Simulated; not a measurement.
**Cohesive energy of spinel CdIn₂S₄ at several levels of theory**

No measured value is used here.

| level (code) | value (eV/atom) | cell (Å³/atom) |
|---|---|---|
| LDA | 3.95 | 22.15 |
| PBE | 3.13 | 23.87 |
| PBEsol | 3.52 | 22.81 |
| r²SCAN | 3.34 | 23.24 |
| HSE06 | 3.15 | 23.17 |

Density-functional levels without +SOC have no spin–orbit coupling, which shifts binding energies of heavy elements. Each level is taken at its own relaxed cell. Cutoffs and k meshes differ between the levels. The program's density-functional and Hartree–Fock values are scalar-relativistic unless marked +SOC, with PAW data made under PBE.

The program is a code for electronic structure.
